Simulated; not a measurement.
Job for the program: R-B2PLYP/def2-TZVPPD on C2H2 (SMILES C#C) with ghost functions. Files ending in .json are basis or fitting sets from the Basis Set Exchange.

Input:
```yaml
crystal:
  periodic: [false, false, false]
  atoms:
    - {symbol: C, position_ang: [-0.90170234, -0.13644144, 0.23429831]}
    - {symbol: C, position_ang: [0.23327355, 0.02094879, -0.11132190]}
    - {symbol: H, position_ang: [-1.90938427, -0.27599476, 0.54167998]}
    - {symbol: H, position_ang: [1.24149735, 0.16059771, -0.41688410]}
basis:
  gaussian:
    orbitals: def2-TZVPPD.json
    ghost_atoms:
      - {symbol: H, position_ang: [0.55928873, 0.09532266, 3.02001985]}
      - {symbol: H, position_ang: [0.77681887, 0.13251333, 3.73133305]}
hamiltonian:
  xc: {name: B2PLYP}
magnetization: {spin_polarized: false}
correlation: {electrons: outside_noble_gas}
scf: {lower_state_search: off}
```

The log:

```
WARN dft: RAYON_NUM_THREADS=2 ignored (pool sized by the plan → 2); use --threads N
Functional definition: B2PLYP
these checks for a lower state are left out or cut short: stability, starts, cluster_reference, orbital_swaps, neighbouring_geometries, increment
integrals: 0.12 GiB planned
800 factors; integrals over basis functions are off by at most 1.3e-3 eV
mean field: 0.39 GiB planned
mean field evaluation 1: about -2097.7859 eV, gradient 3.4e1 eV
mean field evaluation 2: about -2097.7867 eV, gradient 3.4e1 eV
mean field evaluation 4: about -2100.4373 eV, gradient 1.1e0 eV
mean field evaluation 8: about -2100.4408 eV, gradient 7.0e-4 eV
mean field -2100.44084694 eV, -77.1897773953 hartree, gradient 5.8e-6 eV, S^2 0.000000; 0 other end points of the search recorded, 0 dependent functions left out
2 core orbitals not correlated
reference -2100.44096739 eV, -77.1897818216 hartree; 5, 5 occupied and 135, 135 virtual orbitals, 800 factors
second order -10.44347005 eV of doubles, -0.00000000 eV of singles
Total energy: -2103.26070430 eV, -77.2934052418 hartree
Checks for a lower state left out: stability, starts, cluster_reference, orbital_swaps, neighbouring_geometries, increment
```

The calculation finished and met its thresholds.

Cost: about 2.3 core-seconds (a rough figure).
